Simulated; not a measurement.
**C3H5N: ladder of methods at one geometry, by script**

How do the methods compare on C3H5N, in result and in cost? A script is to give a ladder of methods at one geometry; the system is C3H5N.

Computed with an electronic-structure code, driven from Python. The levels of theory stand in the script.

### Step 1. The system

Bond lengths: C1–C2 1.403 Å, C2–C3 1.279 Å, C2–N4 1.302 Å, C3–N4 1.257 Å, C1–H5 1.147 Å, C1–H6 1.146 Å, C1–H7 1.083 Å, C3–H8 1.099 Å, N4–H9 1.073 Å. Angles (14 of 15 angles, heavy atoms first): C1–C2–C3 158.5°, C1–C2–N4 143.0°, C3–C2–N4 58.3°, C2–C3–N4 61.8°, C2–N4–C3 59.9°, C2–C1–H5 110.8°, C2–C1–H6 111.7°, C2–C1–H7 115.8°, C2–C3–H8 149.7°, N4–C3–H8 147.5°, C2–N4–H9 116.8°, C3–N4–H9 118.1°, H5–C1–H6 103.1°, H5–C1–H7 107.6°.

The script holds or builds the structure itself.

### Step 2. Script

Input file run_methods.py:

```python
import warnings

import dft as az

warnings.simplefilter('ignore', az.DeckWarning)

c3h5n = (
    az.Crystal.molecule()
    .atom('C', (0.1875, 0.9624, -0.7455))
    .atom('C', (-0.0106, -0.23, -0.0338))
    .atom('C', (0.2677, -1.361, 0.4947))
    .atom('N', (-0.8684, -0.8671, 0.7099))
    .atom('H', (-0.5259, 1.025, -1.6418))
    .atom('H', (-0.0973, 1.881, -0.122))
    .atom('H', (1.1918, 1.13, -1.114))
    .atom('H', (1.0085, -2.1305, 0.754))
    .atom('H', (-1.0647, -0.4561, 1.6815))
)

job = c3h5n.calculation().basis(gaussian='def2-SVP')

methods = ['mp2', 'ccsd', 'ccsd_t']
reports = [job.correlation(m).run().report for m in methods]
print(f'Hartree-Fock reference {reports[0]["reference_energy_ev"] / 27.211386246:.6f} Ha')
best = reports[-1]['free_energy_ev'] - reports[-1]['reference_energy_ev']
for method, each in zip(methods, reports):
    gained = each['free_energy_ev'] - each['reference_energy_ev']
    print(f'{method:8s} total {each["free_energy_ev"] / 27.211386246:.6f} Ha  correlation {gained:9.4f} eV  ({100 * gained / best:.1f} % of the last)')
```

### Step 3. The run

The run is started by

```
$ python run_methods.py
```

Standard output:

```text
Hartree-Fock reference -170.619080 Ha
mp2      total -171.185849 Ha  correlation  -15.4226 eV  (91.0 % of the last)
ccsd     total -171.220830 Ha  correlation  -16.3745 eV  (96.6 % of the last)
ccsd_t   total -171.242071 Ha  correlation  -16.9525 eV  (100.0 % of the last)
```

Run time: 10 s. Hardware: 1 thread of Arm Neoverse V2, shared host; peak memory 0.33 GiB.

Lines on the test bed's own set-up are left out of the output.

### Step 4. Run by run

The 3 runs, in the order started:

```tsv
run	method	energy (eV)	iterations in all	CPU time (s)
1	mp2	-4658.2042	15	0.76
2	ccsd	-4659.1561	21	3.7
3	ccsd_t	-4659.7341	21	5.3
```

Correlation energies (total less mean field):

```tsv
method	correlation (eV)	share of the last	miss against the last (eV)	CPU time (s)
mp2	-15.423	91.0 %	+1.530	0.76
ccsd	-16.374	96.6 %	+0.578	3.7
ccsd_t	-16.952	100.0 %	+0.000	5.3
```

### Step 5. What came out

| quantity | value |
| --- | --- |
| runs compared | 3 |
| correlation energy, last run | -16.952 eV |

mp2 catches 91 % of the correlation energy of ccsd_t. The dearest, run 3 (ccsd_t), took some 7 times as long as run 1 (mp2). The geometry is a force-field or estimated start, not a minimum of this method, and the basis set is short of its limit. A lower total doesn't mark the better method: functionals have no common bound, and MP2 and coupled cluster aren't variational. Inner cores stay frozen, so this is valence correlation.
